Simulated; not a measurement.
A nudged elastic band was laid between two geometries of CH4 + ClHMg (8 atoms, charge 0, multiplicity 1).

Computed with RKS PBE0-D4/def2-SVP.

| Property | Result |
| --- | --- |
| movable images | 7 |
| climbing image | yes |
| spring | 5.0 eV/Å² |
| optimiser | quadratic models (default) |
| start path | through a guess of the saddle point |
| force threshold | 0.05 eV/Å |
| iteration limit | 60 |
| end points | relaxed |

Image 0:

```xyz
8
Properties=species:S:1:pos:R:3
Mg -1.080 -1.042 -0.947
H -0.449 -2.542 -0.490
Cl -2.197 0.673 -1.799
H 0.957 -0.501 0.751
C 0.737 0.572 0.640
H 1.459 1.132 1.249
H -0.274 0.811 1.001
H 0.846 0.897 -0.405
```

Image 8:

```xyz
8
Properties=species:S:1:pos:R:3
Mg -0.775 0.251 -0.630
H -0.526 -2.260 -0.553
Cl -2.410 -0.324 -2.017
H 0.044 -2.094 -0.071
C 0.698 1.000 0.631
H 0.689 2.101 0.683
H 0.574 0.625 1.661
H 1.705 0.700 0.296
```

**Question.** Which bonds break or form, and what moves?

**Answer.** Bonds broken: Mg1–H2, H4–C5. Bonds formed: H2–H4. CH4 + ClHMg becomes CH3ClMg + H2.

**Question.** Give the energies along the band, and the barrier.

**Answer.** The run converged. The highest image is number 4 of 0 to 8, 2.66 eV above the first end and 2.15 eV above the last; the last end lies 0.51 eV above the first. Neighbouring images differ by up to 1.3 eV, so the band resolves the path poorly. A vibrational analysis at the climbing image gives one clearly imaginary mode, 885i cm⁻¹: a first-order saddle point. The orbitals stay closed-shell, which can raise the energy where a bond breaks towards radicals; this wasn't checked here.

```
image  path coordinate (Å)  energy (eV)  Mg1–H2 (Å)  H4–C5 (Å)  H2–H4 (Å)
    0                 0.00         0.00        1.69       1.10       2.77
    1                 0.61         0.03        1.69       1.10       2.59
    2                 1.22         0.29        1.69       1.10       2.08
    3                 1.83         1.43        1.79       1.19       1.50
    4                 2.45         2.66        2.00       1.66       0.90
    5                 3.20         1.40        2.37       2.06       0.78
    6                 3.95         0.65        2.82       2.38       0.76
    7                 4.71         0.53        2.77       2.80       0.76
    8                 5.46         0.51        2.52       3.24       0.76
```

**Question.** What is the geometry of the highest image?

**Answer.** 
```xyz
8
Properties=species:S:1:pos:R:3
Mg -0.917 -0.009 -0.757
H 0.007 -1.656 -0.084
Cl -2.614 0.288 -2.140
H 0.570 -1.150 0.410
C 0.817 0.465 0.699
H 1.278 1.365 1.127
H -0.191 0.308 1.124
H 1.049 0.388 -0.379
```

The band took 16 iterations and about 5 core-minutes.

The run took 2.4 min on 2 threads of Arm Neoverse V2, on a shared host, peak memory 0.14 GiB.
